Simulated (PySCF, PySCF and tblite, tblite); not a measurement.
# C₄H₈O: conformers and averaged spectra, part 3 of 4

PySCF and tblite. Atoms count from 0.

## Step 18: Shieldings, conformer 4: PBE0/pcSseg-1

Job settings and geometry (Å):

```
{"job": {"xc": "PBE0", "basis": "pcSseg-1", "kind": "nmr", "pop": false}, "charge": 0, "multiplicity": 1}
C      2.148217     0.288139    -0.870262
C      0.883536     0.560110    -0.547143
C     -0.055844    -0.379995     0.138459
C     -1.392129    -0.519857    -0.586340
O     -2.068361     0.700805    -0.727240
H      2.604371    -0.679888    -0.636063
H      2.777981     1.022688    -1.379368
H      0.457513     1.536654    -0.806616
H     -0.259637    -0.012409     1.164073
H      0.407555    -1.373873     0.255704
H     -2.013995    -1.276300    -0.066729
H     -1.219681    -0.895700    -1.607472
H     -2.273913     1.030113     0.154243
```

Log:

```text
coarse grid: 10392 points
cycle   1  E = -232.0084752568  dE =  4.412e-01  |g| = 6.291e-01  |ddm| = 2.989e+00
cycle   2  E = -231.9562252889  dE =  5.225e-02  |g| = 8.420e-01  |ddm| = 1.145e+00
cycle   3  E = -232.0861884824  dE = -1.300e-01  |g| = 7.291e-02  |ddm| = 7.172e-01
cycle   4  E = -232.0871439861  dE = -9.555e-04  |g| = 2.672e-02  |ddm| = 7.274e-02
cycle   5  E = -232.0873159060  dE = -1.719e-04  |g| = 4.212e-03  |ddm| = 2.434e-02
cycle   6  E = -232.0873190441  dE = -3.138e-06  |g| = 1.783e-03  |ddm| = 4.575e-03
final grid: 99016 points
cycle   7  E = -232.1281616819  dE = -2.238e-05  |g| = 9.762e-03  |ddm| = 2.060e-02
cycle   8  E = -232.1281405351  dE =  2.115e-05  |g| = 1.393e-02  |ddm| = 1.718e-02
cycle   9  E = -232.1281826895  dE = -4.215e-05  |g| = 1.569e-03  |ddm| = 1.041e-02
cycle  10  E = -232.1281833017  dE = -6.122e-07  |g| = 2.283e-04  |ddm| = 1.216e-03
cycle  11  E = -232.1281833102  dE = -8.522e-09  |g| = 1.327e-04  |ddm| = 2.580e-04
cycle  12  E = -232.1281833139  dE = -3.668e-09  |g| = 1.331e-05  |ddm| = 1.044e-04
cycle  13  E = -232.1281833139  dE = -3.570e-11  |g| = 3.144e-06  |ddm| = 1.579e-05
converged SCF energy = -232.1281833139

GIAO shielding tensors (ppm)
atom      isotropic    diamagn.    paramagn.     s11        s22        s33       span
  0 C       62.049     253.790    -191.741    -50.634     83.029    153.752    204.386
  1 C       38.682     256.316    -217.633    -89.566     40.077    165.536    255.102
  2 C      141.056     248.216    -107.160    129.246    140.986    152.935     23.689
  3 C      118.935     243.503    -124.568     92.211    111.511    153.082     60.871
  4 O      295.156     388.926     -93.771    245.551    284.000    355.915    110.364
  5 H       25.931      30.725      -4.795     22.658     25.400     29.735      7.077
  6 H       25.922      28.665      -2.743     23.129     24.905     29.733      6.604
  7 H       24.723      31.268      -6.544     22.114     22.886     29.171      7.057
  8 H       29.124      31.605      -2.481     26.004     28.147     33.221      7.217
  9 H       29.343      32.009      -2.666     26.024     28.574     33.430      7.407
 10 H       27.405      29.077      -1.672     22.217     27.498     32.501     10.284
 11 H       27.855      28.832      -0.978     23.616     27.836     32.112      8.496
 12 H       31.871      32.380      -0.509     23.685     28.948     42.980     19.295
```

It took 7.6 s on 1 thread of Arm Neoverse V2, shared host; peak memory 0.6 GiB.

This run: HOMO -7.32 eV, LUMO 0.32 eV; dipole 1.71 D.

## Step 19: Single-point energy, conformer 4: PBE0/def2-TZVP

Changed since step 18:

```diff
@@ -1,2 +1,2 @@
-{"job": {"xc": "PBE0", "basis": "pcSseg-1", "kind": "nmr", "pop": false}, "charge": 0, "multiplicity": 1}
+{"job": {"xc": "PBE0", "basis": "def2-TZVP", "kind": "sp"}, "charge": 0, "multiplicity": 1}
 C      2.148217     0.288139    -0.870262
```

Log:

```text
coarse grid: 10392 points
cycle   1  E = -232.1682860909  dE =  4.343e-01  |g| = 6.529e-01  |ddm| = 2.484e+00
cycle   2  E = -232.0932941385  dE =  7.499e-02  |g| = 9.268e-01  |ddm| = 1.494e+00
cycle   3  E = -232.2518185815  dE = -1.585e-01  |g| = 8.351e-02  |ddm| = 1.038e+00
cycle   4  E = -232.2530264059  dE = -1.208e-03  |g| = 3.318e-02  |ddm| = 8.330e-02
cycle   5  E = -232.2532887091  dE = -2.623e-04  |g| = 4.597e-03  |ddm| = 2.716e-02
cycle   6  E = -232.2532932678  dE = -4.559e-06  |g| = 8.385e-04  |ddm| = 5.377e-03
final grid: 99016 points
cycle   7  E = -232.2437396132  dE = -5.775e-05  |g| = 8.448e-03  |ddm| = 5.617e-02
cycle   8  E = -232.2437309165  dE =  8.697e-06  |g| = 1.082e-02  |ddm| = 1.300e-02
cycle   9  E = -232.2437545080  dE = -2.359e-05  |g| = 1.201e-03  |ddm| = 7.476e-03
cycle  10  E = -232.2437547645  dE = -2.565e-07  |g| = 2.539e-04  |ddm| = 1.119e-03
cycle  11  E = -232.2437547784  dE = -1.388e-08  |g| = 4.980e-05  |ddm| = 2.478e-04
cycle  12  E = -232.2437547787  dE = -3.563e-10  |g| = 3.234e-05  |ddm| = 6.101e-05
cycle  13  E = -232.2437547790  dE = -2.601e-10  |g| = 4.882e-06  |ddm| = 2.380e-05
converged SCF energy = -232.2437547790
```

It took 7.7 s on 1 thread of Arm Neoverse V2, shared host; peak memory 0.88 GiB.

Key values: HOMO -7.31 eV, LUMO 0.22 eV; dipole 1.66 D.

## Step 20: Shieldings, conformer 5: PBE0/pcSseg-1

Job settings and geometry (Å):

```
{"job": {"xc": "PBE0", "basis": "pcSseg-1", "kind": "nmr", "pop": false}, "charge": 0, "multiplicity": 1}
C      2.082977     0.092283     0.282372
C      0.938646     0.130115    -0.402275
C     -0.238423    -0.764894    -0.178884
C     -1.478024    -0.014386     0.310038
O     -1.918949     0.967595    -0.587912
H      2.247981    -0.643721     1.076519
H      2.900799     0.786295     0.071145
H      0.827941     0.878262    -1.198713
H      0.016592    -1.551222     0.550680
H     -0.500558    -1.265530    -1.127485
H     -1.274823     0.410209     1.313443
H     -2.309171    -0.727756     0.427634
H     -1.299375     1.703236    -0.554291
```

Log:

```text
coarse grid: 10392 points
cycle   1  E = -232.0094822764  dE =  4.400e-01  |g| = 6.261e-01  |ddm| = 2.992e+00
cycle   2  E = -231.9595708799  dE =  4.991e-02  |g| = 8.337e-01  |ddm| = 1.166e+00
cycle   3  E = -232.0859303151  dE = -1.264e-01  |g| = 7.474e-02  |ddm| = 7.354e-01
cycle   4  E = -232.0869532290  dE = -1.023e-03  |g| = 2.691e-02  |ddm| = 7.279e-02
cycle   5  E = -232.0871245339  dE = -1.713e-04  |g| = 6.117e-03  |ddm| = 2.576e-02
cycle   6  E = -232.0871302812  dE = -5.747e-06  |g| = 3.484e-03  |ddm| = 7.112e-03
cycle   7  E = -232.0871333767  dE = -3.096e-06  |g| = 3.438e-04  |ddm| = 2.653e-03
final grid: 99016 points
cycle   8  E = -232.1280712510  dE = -2.760e-05  |g| = 8.858e-03  |ddm| = 2.477e-02
cycle   9  E = -232.1280609524  dE =  1.030e-05  |g| = 1.160e-02  |ddm| = 1.465e-02
cycle  10  E = -232.1280882639  dE = -2.731e-05  |g| = 1.157e-03  |ddm| = 8.372e-03
cycle  11  E = -232.1280885422  dE = -2.783e-07  |g| = 1.708e-04  |ddm| = 9.453e-04
cycle  12  E = -232.1280885459  dE = -3.663e-09  |g| = 1.199e-04  |ddm| = 1.964e-04
cycle  13  E = -232.1280885494  dE = -3.547e-09  |g| = 1.912e-05  |ddm| = 1.032e-04
cycle  14  E = -232.1280885495  dE = -8.487e-11  |g| = 3.196e-06  |ddm| = 2.004e-05
converged SCF energy = -232.1280885495

GIAO shielding tensors (ppm)
atom      isotropic    diamagn.    paramagn.     s11        s22        s33       span
  0 C       59.075     254.203    -195.129    -54.843     78.780    153.286    208.128
  1 C       39.540     257.482    -217.943    -89.751     42.924    165.446    255.197
  2 C      142.432     248.165    -105.732    129.166    146.392    151.738     22.572
  3 C      117.746     244.210    -126.464     91.384    112.246    149.610     58.226
  4 O      304.016     388.693     -84.677    282.994    297.629    331.425     48.431
  5 H       25.845      30.854      -5.008     22.506     25.383     29.648      7.142
  6 H       25.823      29.213      -3.390     22.970     24.944     29.556      6.586
  7 H       25.019      32.256      -7.238     22.446     23.883     28.727      6.281
  8 H       29.556      31.760      -2.204     25.952     28.791     33.926      7.974
  9 H       28.727      30.054      -1.328     25.618     27.440     33.122      7.504
 10 H       27.779      30.105      -2.326     22.972     27.944     32.421      9.449
 11 H       27.563      28.646      -1.083     22.973     27.676     32.041      9.068
 12 H       30.943      32.735      -1.792     21.777     29.113     41.938     20.161
```

Run time: 7.8 s. Hardware: 1 thread of Arm Neoverse V2, shared host; peak memory 0.61 GiB.

This run: HOMO -7.42 eV, LUMO 0.07 eV; dipole 1.40 D.

## Step 21: Single-point energy, conformer 5: PBE0/def2-TZVP

Changed since step 20:

```diff
@@ -1,2 +1,2 @@
-{"job": {"xc": "PBE0", "basis": "pcSseg-1", "kind": "nmr", "pop": false}, "charge": 0, "multiplicity": 1}
+{"job": {"xc": "PBE0", "basis": "def2-TZVP", "kind": "sp"}, "charge": 0, "multiplicity": 1}
 C      2.082977     0.092283     0.282372
```

Log:

```text
coarse grid: 10392 points
cycle   1  E = -232.1695206146  dE =  4.327e-01  |g| = 6.493e-01  |ddm| = 2.478e+00
cycle   2  E = -232.0984076645  dE =  7.111e-02  |g| = 9.153e-01  |ddm| = 2.019e+00
cycle   3  E = -232.2516538275  dE = -1.532e-01  |g| = 8.562e-02  |ddm| = 1.487e+00
cycle   4  E = -232.2529526679  dE = -1.299e-03  |g| = 3.270e-02  |ddm| = 8.228e-02
cycle   5  E = -232.2532073233  dE = -2.547e-04  |g| = 5.586e-03  |ddm| = 2.756e-02
cycle   6  E = -232.2532128963  dE = -5.573e-06  |g| = 2.438e-03  |ddm| = 7.450e-03
final grid: 99016 points
cycle   7  E = -232.2438604299  dE = -5.464e-05  |g| = 9.947e-03  |ddm| = 6.227e-02
cycle   8  E = -232.2438336974  dE =  2.673e-05  |g| = 1.466e-02  |ddm| = 1.660e-02
cycle   9  E = -232.2438822865  dE = -4.859e-05  |g| = 1.761e-03  |ddm| = 9.838e-03
cycle  10  E = -232.2438830253  dE = -7.388e-07  |g| = 3.148e-04  |ddm| = 1.336e-03
cycle  11  E = -232.2438830442  dE = -1.892e-08  |g| = 1.551e-04  |ddm| = 3.243e-04
cycle  12  E = -232.2438830490  dE = -4.762e-09  |g| = 2.767e-05  |ddm| = 1.764e-04
cycle  13  E = -232.2438830491  dE = -1.546e-10  |g| = 4.548e-06  |ddm| = 3.596e-05
converged SCF energy = -232.2438830491
```

It took 7.8 s on 1 thread of Arm Neoverse V2, shared host; peak memory 0.88 GiB.

This run: HOMO -7.41 eV, LUMO -0.01 eV; dipole 1.32 D.

## Step 22: Shieldings, conformer 6: PBE0/pcSseg-1

Job settings and geometry (Å):

```
{"job": {"xc": "PBE0", "basis": "pcSseg-1", "kind": "nmr", "pop": false}, "charge": 0, "multiplicity": 1}
C     -1.198961     1.181435     0.140083
C     -0.838158     0.142312     0.898357
C      0.303717    -0.798303     0.645199
C      1.271628    -0.360128    -0.440997
O      1.965661     0.811281    -0.112288
H     -0.670129     1.450861    -0.780738
H     -2.055395     1.804926     0.408435
H     -1.426146    -0.064579     1.801377
H     -0.106992    -1.794862     0.398362
H      0.864971    -0.935646     1.586428
H      0.726588    -0.261321    -1.403223
H      2.028640    -1.144803    -0.593868
H      1.316218     1.459321     0.183296
```

Log:

```text
coarse grid: 10392 points
cycle   1  E = -232.0103312866  dE =  4.552e-01  |g| = 6.236e-01  |ddm| = 3.022e+00
cycle   2  E = -231.9592584280  dE =  5.107e-02  |g| = 8.350e-01  |ddm| = 1.151e+00
cycle   3  E = -232.0857704274  dE = -1.265e-01  |g| = 7.404e-02  |ddm| = 7.335e-01
cycle   4  E = -232.0867704095  dE = -1.000e-03  |g| = 2.770e-02  |ddm| = 7.295e-02
cycle   5  E = -232.0869505739  dE = -1.802e-04  |g| = 7.224e-03  |ddm| = 2.668e-02
cycle   6  E = -232.0869596967  dE = -9.123e-06  |g| = 3.568e-03  |ddm| = 7.681e-03
cycle   7  E = -232.0869628993  dE = -3.203e-06  |g| = 3.994e-04  |ddm| = 2.848e-03
final grid: 99016 points
cycle   8  E = -232.1281080042  dE = -3.381e-05  |g| = 9.273e-03  |ddm| = 2.636e-02
cycle   9  E = -232.1280966029  dE =  1.140e-05  |g| = 1.217e-02  |ddm| = 1.464e-02
cycle  10  E = -232.1281265886  dE = -2.999e-05  |g| = 1.094e-03  |ddm| = 8.401e-03
cycle  11  E = -232.1281268214  dE = -2.327e-07  |g| = 1.908e-04  |ddm| = 9.171e-04
cycle  12  E = -232.1281268283  dE = -6.910e-09  |g| = 7.109e-05  |ddm| = 2.218e-04
cycle  13  E = -232.1281268292  dE = -9.766e-10  |g| = 3.715e-05  |ddm| = 8.670e-05
cycle  14  E = -232.1281268296  dE = -3.446e-10  |g| = 3.322e-06  |ddm| = 2.907e-05
converged SCF energy = -232.1281268296

GIAO shielding tensors (ppm)
atom      isotropic    diamagn.    paramagn.     s11        s22        s33       span
  0 C       65.307     256.635    -191.329    -50.825     77.683    169.062    219.887
  1 C       37.923     256.468    -218.545    -88.005     43.525    158.248    246.254
  2 C      146.982     249.195    -102.214    132.041    148.401    160.503     28.462
  3 C      126.232     244.867    -118.635     98.450    110.260    169.986     71.536
  4 O      302.459     389.662     -87.202    274.584    302.510    330.284     55.701
  5 H       25.836      32.435      -6.599     22.745     24.666     30.096      7.351
  6 H       25.823      29.207      -3.384     23.336     24.938     29.196      5.861
  7 H       25.079      30.368      -5.290     23.084     24.640     27.512      4.429
  8 H       29.193      30.240      -1.047     25.091     27.358     35.131     10.040
  9 H       28.904      29.823      -0.919     25.064     27.894     33.755      8.691
 10 H       27.162      30.932      -3.770     23.848     26.008     31.630      7.782
 11 H       27.653      28.531      -0.878     23.272     26.923     32.764      9.492
 12 H       30.439      33.464      -3.025     20.041     30.139     41.135     21.094
```

Run time: 8 s. Hardware: 1 thread of Arm Neoverse V2, shared host; peak memory 0.62 GiB.

This run: HOMO -7.65 eV, LUMO 0.05 eV; dipole 1.77 D.

## Step 23: Single-point energy, conformer 6: PBE0/def2-TZVP

Changed since step 22:

```diff
@@ -1,2 +1,2 @@
-{"job": {"xc": "PBE0", "basis": "pcSseg-1", "kind": "nmr", "pop": false}, "charge": 0, "multiplicity": 1}
+{"job": {"xc": "PBE0", "basis": "def2-TZVP", "kind": "sp"}, "charge": 0, "multiplicity": 1}
 C     -1.198961     1.181435     0.140083
```

Log:

```text
coarse grid: 10392 points
cycle   1  E = -232.1706943073  dE =  4.475e-01  |g| = 6.468e-01  |ddm| = 2.483e+00
cycle   2  E = -232.0988925517  dE =  7.180e-02  |g| = 9.149e-01  |ddm| = 1.306e+00
cycle   3  E = -232.2516490495  dE = -1.528e-01  |g| = 8.514e-02  |ddm| = 8.981e-01
cycle   4  E = -232.2529314536  dE = -1.282e-03  |g| = 3.313e-02  |ddm| = 7.895e-02
cycle   5  E = -232.2531891801  dE = -2.577e-04  |g| = 7.445e-03  |ddm| = 2.942e-02
cycle   6  E = -232.2531997706  dE = -1.059e-05  |g| = 2.983e-03  |ddm| = 9.090e-03
cycle   7  E = -232.2532018710  dE = -2.100e-06  |g| = 6.976e-04  |ddm| = 2.218e-03
final grid: 99016 points
cycle   8  E = -232.2440228815  dE = -7.151e-05  |g| = 8.880e-03  |ddm| = 6.815e-02
cycle   9  E = -232.2440129922  dE =  9.889e-06  |g| = 1.142e-02  |ddm| = 1.294e-02
cycle  10  E = -232.2440394070  dE = -2.641e-05  |g| = 1.258e-03  |ddm| = 7.424e-03
cycle  11  E = -232.2440396784  dE = -2.713e-07  |g| = 3.107e-04  |ddm| = 1.122e-03
cycle  12  E = -232.2440396989  dE = -2.058e-08  |g| = 6.493e-05  |ddm| = 3.383e-04
cycle  13  E = -232.2440396999  dE = -9.617e-10  |g| = 1.089e-05  |ddm| = 9.227e-05
converged SCF energy = -232.2440396999
```

It took 7.5 s on 1 thread of Arm Neoverse V2, shared host; peak memory 0.88 GiB.

Key values: HOMO -7.66 eV, LUMO -0.02 eV; dipole 1.76 D.

## Step 24: Shieldings, conformer 7: PBE0/pcSseg-1

Job settings and geometry (Å):

```
{"job": {"xc": "PBE0", "basis": "pcSseg-1", "kind": "nmr", "pop": false}, "charge": 0, "multiplicity": 1}
C     -1.838664     0.051467    -0.927890
C     -1.182406     0.554862     0.119762
C      0.292244     0.496021     0.365320
C      1.127252    -0.178680    -0.709386
O      2.483967    -0.254655    -0.363998
H     -1.333301    -0.473587    -1.743109
H     -2.924405     0.146814    -1.008522
H     -1.762344     1.067461     0.897226
H      0.484550    -0.016350     1.325399
H      0.663777     1.528656     0.516740
H      0.975883     0.335607    -1.680050
H      0.784286    -1.216202    -0.848685
H      2.818562     0.643933    -0.274865
```

Log:

```text
coarse grid: 10392 points
cycle   1  E = -232.0087261295  dE =  4.503e-01  |g| = 6.243e-01  |ddm| = 3.027e+00
cycle   2  E = -231.9625455980  dE =  4.618e-02  |g| = 8.209e-01  |ddm| = 1.218e+00
cycle   3  E = -232.0848433863  dE = -1.223e-01  |g| = 7.448e-02  |ddm| = 7.719e-01
cycle   4  E = -232.0858350792  dE = -9.917e-04  |g| = 2.991e-02  |ddm| = 7.809e-02
cycle   5  E = -232.0860438113  dE = -2.087e-04  |g| = 8.020e-03  |ddm| = 2.925e-02
cycle   6  E = -232.0860559994  dE = -1.219e-05  |g| = 3.895e-03  |ddm| = 8.461e-03
cycle   7  E = -232.0860598464  dE = -3.847e-06  |g| = 2.063e-04  |ddm| = 2.986e-03
final grid: 99016 points
cycle   8  E = -232.1267158737  dE = -3.009e-05  |g| = 8.773e-03  |ddm| = 2.506e-02
cycle   9  E = -232.1267050328  dE =  1.084e-05  |g| = 1.162e-02  |ddm| = 1.458e-02
cycle  10  E = -232.1267325360  dE = -2.750e-05  |g| = 1.054e-03  |ddm| = 8.703e-03
cycle  11  E = -232.1267327563  dE = -2.203e-07  |g| = 1.862e-04  |ddm| = 9.243e-04
cycle  12  E = -232.1267327618  dE = -5.524e-09  |g| = 1.008e-04  |ddm| = 2.166e-04
cycle  13  E = -232.1267327643  dE = -2.485e-09  |g| = 2.719e-05  |ddm| = 9.728e-05
cycle  14  E = -232.1267327645  dE = -1.762e-10  |g| = 3.321e-06  |ddm| = 2.286e-05
converged SCF energy = -232.1267327645

GIAO shielding tensors (ppm)
atom      isotropic    diamagn.    paramagn.     s11        s22        s33       span
  0 C       64.447     255.202    -190.755    -49.758     76.514    166.586    216.344
  1 C       39.976     255.918    -215.942    -83.342     46.150    157.121    240.463
  2 C      144.762     249.172    -104.409    132.788    134.180    167.319     34.532
  3 C      122.195     244.889    -122.694     95.318    109.573    161.693     66.375
  4 O      301.564     386.199     -84.636    264.513    292.029    348.148     83.635
  5 H       26.242      31.747      -5.505     23.371     24.550     30.805      7.434
  6 H       26.007      28.573      -2.566     23.601     25.076     29.345      5.743
  7 H       25.159      30.389      -5.231     23.277     24.680     27.519      4.242
  8 H       28.905      30.944      -2.039     25.685     28.036     32.994      7.309
  9 H       29.395      31.109      -1.713     26.028     28.875     33.283      7.256
 10 H       27.435      30.591      -3.157     22.496     28.139     31.669      9.173
 11 H       27.512      30.351      -2.839     22.908     28.258     31.371      8.463
 12 H       31.788      31.230       0.558     23.092     29.230     43.042     19.951
```

It took 7.5 s on 1 thread of Arm Neoverse V2, shared host; peak memory 0.61 GiB.

Key values: HOMO -7.53 eV, LUMO 0.34 eV; dipole 1.61 D.

## Step 25: Single-point energy, conformer 7: PBE0/def2-TZVP

Changed since step 24:

```diff
@@ -1,2 +1,2 @@
-{"job": {"xc": "PBE0", "basis": "pcSseg-1", "kind": "nmr", "pop": false}, "charge": 0, "multiplicity": 1}
+{"job": {"xc": "PBE0", "basis": "def2-TZVP", "kind": "sp"}, "charge": 0, "multiplicity": 1}
 C     -1.838664     0.051467    -0.927890
```

Log:

```text
coarse grid: 10392 points
cycle   1  E = -232.1693859422  dE =  4.427e-01  |g| = 6.472e-01  |ddm| = 2.510e+00
cycle   2  E = -232.1022154922  dE =  6.717e-02  |g| = 9.027e-01  |ddm| = 1.789e+00
cycle   3  E = -232.2511654073  dE = -1.489e-01  |g| = 8.462e-02  |ddm| = 1.302e+00
cycle   4  E = -232.2523896013  dE = -1.224e-03  |g| = 3.573e-02  |ddm| = 8.442e-02
cycle   5  E = -232.2526926475  dE = -3.030e-04  |g| = 7.376e-03  |ddm| = 2.882e-02
cycle   6  E = -232.2527015360  dE = -8.889e-06  |g| = 4.096e-03  |ddm| = 8.105e-03
cycle   7  E = -232.2527057511  dE = -4.215e-06  |g| = 2.955e-04  |ddm| = 2.774e-03
final grid: 99016 points
cycle   8  E = -232.2428088176  dE = -6.890e-05  |g| = 8.514e-03  |ddm| = 7.243e-02
cycle   9  E = -232.2427992382  dE =  9.579e-06  |g| = 1.101e-02  |ddm| = 1.290e-02
cycle  10  E = -232.2428240985  dE = -2.486e-05  |g| = 1.205e-03  |ddm| = 7.469e-03
cycle  11  E = -232.2428243510  dE = -2.525e-07  |g| = 3.063e-04  |ddm| = 1.391e-03
cycle  12  E = -232.2428243697  dE = -1.870e-08  |g| = 8.267e-05  |ddm| = 3.339e-04
cycle  13  E = -232.2428243710  dE = -1.311e-09  |g| = 4.462e-05  |ddm| = 9.067e-05
cycle  14  E = -232.2428243715  dE = -5.009e-10  |g| = 5.086e-06  |ddm| = 3.055e-05
converged SCF energy = -232.2428243715
```

Wall time 7.7 s (1 thread of Arm Neoverse V2, shared host); peak memory 0.88 GiB.

This run: HOMO -7.50 eV, LUMO 0.26 eV; dipole 1.58 D.

[end of part 3 of 4]
